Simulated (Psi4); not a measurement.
# C3H3N (Z-propargylimine) at B3LYP/6-31G(d) (Cartesian functions)

Aim: the energy change on altering one bond length of C3H3N (Z-propargylimine) at B3LYP/6-31G* (Cartesian functions), from 2 runs. 

The calculation is run with Psi4 1.11.

### 1 The structure to begin with

C3H3N: 7 atoms, total charge 0, spin state singlet. SMILES: `[H]/N=C\C#C`. The shape is that of a PBE0-D4/def2-TZVP optimisation.

Bond lengths: N2–C3 1.269 Å, C3–C4 1.430 Å, C4–C5 1.202 Å, H1–N2 1.021 Å, C3–H6 1.092 Å, C5–H7 1.065 Å. Angles: N2–C3–C4 126.0°, C3–C4–C5 179.5°, N2–C3–H6 118.1°, C4–C3–H6 115.9°, H1–N2–C3 110.5°, C4–C5–H7 179.6°.

### 2 The energy at B3LYP/6-31G(d) (Cartesian functions)

Contents of job.in:

```
memory 2.2 GB

molecule molecule1 {
  H      0.042980    -1.921630     0.276790
  N      0.571870    -1.414880     0.988450
  C      0.520410    -0.165300     0.774280
  C     -0.170650     0.476280    -0.301020
  C     -0.748370     1.024920    -1.201350
  H      1.046470     0.497080     1.464630
  H     -1.262700     1.503530    -2.001770
  symmetry c1
}

set basis 6-31G*
set puream false
set e_convergence 1e-09
set d_convergence 1e-08
set scf_type pk
set dft_radial_points 99
set dft_spherical_points 590

result, w = energy("b3lyp", return_wfn=True)
oeprop(w, "WIBERG_LOWDIN_INDICES", "MULLIKEN_CHARGES", "LOWDIN_CHARGES")
```

Launch:

```
$ psi4 -i job.in -o job.out -n 1
```

job.out:

```text
[...]
  Running in c1 symmetry.
[...]
  Nuclear repulsion =   90.646063276904499
[...]
  Multiplicity = 1
[...]
  Nalpha       = 14
  Nbeta        = 14
[...]
    Number of basis functions: 66
[...]
   @RKS iter   1:  -170.53771122993300   -3.90195e-01   1.02704e-02 ADIIS/DIIS
[...]
   @RKS iter  12:  -170.77270318083663   -1.05160e-12   1.65993e-09 DIIS
[...]
    Orbital Energies [Eh]
    ---------------------
    Doubly Occupied:
       1A    -14.337078     2A    -10.257473     3A    -10.210519
       4A    -10.205792     5A     -0.922288     6A     -0.771798
       7A     -0.659515     8A     -0.562475     9A     -0.518489
      10A     -0.452042    11A     -0.371758    12A     -0.301740
      13A     -0.281978    14A     -0.277504
[...]
  @RKS Final Energy:  -170.77270318083663
   => Energetics <=
    Nuclear Repulsion Energy =             90.6460632769044992
    One-Electron Energy =                -408.4888598812918872
    Two-Electron Energy =                 166.6523213757697874
    DFT Exchange-Correlation Energy =     -19.5822279522190250
    Empirical Dispersion Energy =           0.0000000000000000
    VV10 Nonlocal Energy =                  0.0000000000000000
    Total Energy =                       -170.7727031808366291
[...]
 Multipole Moments:
 ------------------------------------------------------------------------------------
     Multipole            Electronic (a.u.)      Nuclear  (a.u.)        Total (a.u.)
 ------------------------------------------------------------------------------------
 L = 1.  Multiply by 2.5417464519 to convert [e a0] to [Debye]
 Dipole X            :         -0.0778886           -0.3256763           -0.4035649
 Dipole Y            :          0.2301434            0.2743082            0.5044516
 Dipole Z            :         -0.1389364           -0.5034779           -0.6424142
 Magnitude           :                                                    0.9110610
[...]
  Mulliken Charges: (a.u.)
   Center  Symbol    Alpha    Beta     Spin     Total
       1     H     0.35044  0.35044  0.00000  0.29912
       2     N     3.74546  3.74546  0.00000 -0.49091
       3     C     3.02380  3.02380  0.00000 -0.04760
       4     C     2.83308  2.83308  0.00000  0.33384
       5     C     3.23662  3.23662  0.00000 -0.47325
       6     H     0.41493  0.41493  0.00000  0.17013
       7     H     0.39567  0.39567  0.00000  0.20867
   Total alpha = 14.00000, Total beta = 14.00000, Total charge =  0.00000
  Lowdin Charges: (a.u.)
[...]
```

Wall time 16 s (1 thread of AMD EPYC 7R43 (Zen 3), shared host); peak memory 0.9 GiB.

### 3 The distorted shape: energy and forces at B3LYP/6-31G(d) (Cartesian functions)

Contents of input.dat:

```
memory 2200 mb

molecule {
  0 1
  H     -1.11170887    -5.13341078    -1.04242584
  N     -0.11225162    -4.17579207     0.30241665
  C     -0.20949693    -1.81442810    -0.10230599
  C     -1.51541106    -0.60201761    -2.13432849
  C     -2.60714364     0.43476173    -3.83570562
  H      1.97754170     0.93934506     2.76774957
  H     -3.57908648     1.33920355    -5.34828020
  units au
  symmetry c1
  no_reorient
  no_com
}

set puream false
set e_convergence 1e-09
set d_convergence 1e-08
set scf_type pk
set dft_radial_points 99
set dft_spherical_points 590

result, w = gradient("b3lyp/6-31G*", return_wfn=True)
oeprop(w, "LOWDIN_CHARGES", "MULLIKEN_CHARGES", "DIPOLE", title="B3LYP")
```

Launch:

```
$ psi4 input.dat output.dat -n 1
```

output.dat:

```text
[...]
  Running in c1 symmetry.
[...]
  Nuclear repulsion =   87.566409301507790
[...]
  Multiplicity = 1
[...]
  Nalpha       = 14
  Nbeta        = 14
[...]
    Number of basis functions: 66
[...]
   @RKS iter   1:  -170.17106044183870   -2.71161e-01   1.18466e-02 ADIIS/DIIS
[...]
   @RKS iter  14:  -170.60396176705510   -1.27898e-12   5.38742e-09 DIIS
[...]
  @RKS Final Energy:  -170.60396176705510
   => Energetics <=
    Nuclear Repulsion Energy =             87.5664093015077896
    One-Electron Energy =                -401.8601296492638539
    Two-Electron Energy =                 163.1012857748364127
    DFT Exchange-Correlation Energy =     -19.4115271941354486
    Empirical Dispersion Energy =           0.0000000000000000
    VV10 Nonlocal Energy =                  0.0000000000000000
    Total Energy =                       -170.6039617670550967
[...]
  -Total Gradient:
     Atom            X                  Y                   Z
    ------   -----------------  -----------------  -----------------
       1        0.001854377168     0.007314565075     0.001879542224
       2       -0.009195052499    -0.045228397025    -0.008308972149
       3       -0.001130398885     0.018801747801    -0.003752908057
       4       -0.024023149429     0.001633778813    -0.035072597535
       5        0.008655290734    -0.009905654758     0.013675756709
       6        0.022839662621     0.027643135552     0.030098511096
       7        0.000999159812    -0.000257915301     0.001480365873
[...]
 Multipole Moments:
 ------------------------------------------------------------------------------------
     Multipole            Electronic (a.u.)      Nuclear  (a.u.)        Total (a.u.)
 ------------------------------------------------------------------------------------
 L = 1.  Multiply by 2.5417464519 to convert [e a0] to [Debye]
 Dipole X            :         28.7124285          -29.4913248           -0.7788962
 Dipole Y            :         44.0562829          -43.9755105            0.0807724
 Dipole Z            :         36.7997143          -37.9400805           -1.1403662
 Magnitude           :                                                    1.3833433
[...]
  Mulliken Charges: (a.u.)
   Center  Symbol    Alpha    Beta     Spin     Total
       1     H     0.33194  0.33194  0.00000  0.33613
       2     N     3.74300  3.74300  0.00000 -0.48601
       3     C     2.93769  2.93769  0.00000  0.12463
       4     C     2.84941  2.84941  0.00000  0.30119
       5     C     3.21297  3.21297  0.00000 -0.42595
       6     H     0.53544  0.53544  0.00000 -0.07088
       7     H     0.38955  0.38955  0.00000  0.22090
   Total alpha = 14.00000, Total beta = 14.00000, Total charge = -0.00000
  Lowdin Charges: (a.u.)
[...]
```

Wall time 21 s (1 thread of AMD EPYC 7R43 (Zen 3), shared host); peak memory 0.88 GiB.

### 4 What came out

Level: B3LYP/6-31G* (Cartesian functions).

| quantity | value |
| --- | --- |
| first shape: total energy | -170.77270 Eh |
| first shape: dipole moment | 2.32 D |
| first shape: HOMO energy | -7.55 eV |
| first shape: LUMO energy | -1.34 eV |
| first shape: HOMO–LUMO gap | 6.21 eV |
| distorted shape: total energy | -170.60396 Eh |
| distorted shape: dipole moment | 3.52 D |
| distorted shape: HOMO energy | -6.72 eV |
| distorted shape: LUMO energy | -3.43 eV |
| distorted shape: HOMO–LUMO gap | 3.29 eV |
| distorted shape: largest force on an atom | 2.411 eV/Å |
| energy change with the C3–H6 bond stretched from 1.092 to 2.402 Å | 4.592 eV |

In words: One bond (distorted shape) is far stretched, which a spin-restricted single reference describes badly; a broken-symmetry solution may lie lower. With the C3–H6 bond stretched from 1.092 to 2.402 Å the energy rises by 4.59 eV (443 kJ/mol). The first shape isn't relaxed at this level, so the change isn't measured from a minimum. A restricted reference can't describe the breaking bond well at this length. Mulliken charges (distorted shape) run from -0.49 on N2 to +0.34 on H1.
